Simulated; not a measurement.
Input file:

```yaml
crystal:
  periodic: [false, false, false]
  atoms:
    - {symbol: S, position_ang: [0.000000, -0.039104, 0.000000]}
    - {symbol: H, position_ang: [0.000000, 1.318376, 0.000000]}
    - {symbol: H, position_ang: [0.000000, -0.037193, 1.520127]}
    - {symbol: H, position_ang: [0.000000, -0.037193, -1.520127]}
basis:
  gaussian: {orbitals: 6-31G}
total_charge: 1
magnetization: {spin_polarized: false, initial_magnetization: 2}
hamiltonian: {xc: {name: r2SCAN}}
correlation: {method: ccsdt_q_b, electrons: outside_noble_gas}
output: {forces: true}
```

```sh
$ dft run in.yaml --threads 1 --pin off --events-out ev --progress --plain --max-ram 2393MiB
```

Log:

```
388 factors; integrals over basis functions are off by at most 6.7e-8 eV
mean field evaluation 1: about -10867.4600 eV, gradient 1.3e1 eV
mean field evaluation 2: about -10867.4526 eV, gradient 1.3e1 eV
mean field evaluation 4: about -10868.0655 eV, gradient 4.0e-1 eV
mean field evaluation 8: about -10868.0662 eV, gradient 9.6e-4 eV
mean field -10868.06621993 eV, -399.3940669426 hartree, gradient 7.4e-7 eV, S^2 2.000000; 0 other end points of the search recorded, 0 dependent functions left out
mean field evaluation 16: about -10849.1304 eV, gradient 7.1e0 eV
5 core orbitals not correlated: weight in the atoms' cores, before any rotation towards them, 1.000 or more for the frozen orbitals, at most 0.000 for the correlated occupied ones
reference -10849.32525821 eV, -398.7053493025 hartree; 5, 3 occupied and 9, 11 virtual orbitals, 388 factors
second order -1.56525522 eV of doubles, -0.22533028 eV of singles
cycle   1  -2.16165498 eV  change   -3.7e-1 eV  update   5.4e-2
cycle   2  -2.35298483 eV  change   -1.9e-1 eV  update   2.3e-2
cycle   3  -2.37126687 eV  change   -1.8e-2 eV  update   6.5e-3
cycle   4  -2.37540441 eV  change   -4.1e-3 eV  update   2.4e-3
cycle   5  -2.37533669 eV  change    6.8e-5 eV  update   7.9e-4
cycle   6  -2.37543689 eV  change   -1.0e-4 eV  update   3.0e-4
cycle   7  -2.37551124 eV  change   -7.4e-5 eV  update   1.1e-4
cycle   8  -2.37547597 eV  change    3.5e-5 eV  update   3.1e-5
cycle   9  -2.37548036 eV  change   -4.4e-6 eV  update   1.1e-5
cycle  10  -2.37548303 eV  change   -2.7e-6 eV  update   3.9e-6
cycle  11  -2.37548320 eV  change   -1.7e-7 eV  update   1.7e-6
cycle  12  -2.37548288 eV  change    3.2e-7 eV  update   4.7e-7
perturbative correction -0.00057474 eV, -0.0000211214 hartree
the calculation of the forces begins
Total energy: -10851.70131583 eV, -398.7926678095 hartree
Atom 0 at     0.000000    -0.039104     0.000000 Å, force    -0.000000    -0.499563     0.000000 eV/Å
Atom 1 at     0.000000     1.318376     0.000000 Å, force     0.000000     0.889986     0.000000 eV/Å
Atom 2 at     0.000000    -0.037193     1.520127 Å, force    -0.000000    -0.195212     1.531619 eV/Å
Atom 3 at     0.000000    -0.037193    -1.520127 Å, force     0.000000    -0.195212    -1.531618 eV/Å
Dipole moment:    -0.000000     0.299219    -0.000000 e Å
```

Forces (eV/Å):
```
S    0.000 -0.500  0.000
H    0.000  0.890  0.000
H    0.000 -0.195  1.532
H    0.000 -0.195 -1.532
```

Ran on 1 thread of Arm Neoverse V1, shared host: 8.5 s wall, 0.14 GiB peak host memory.
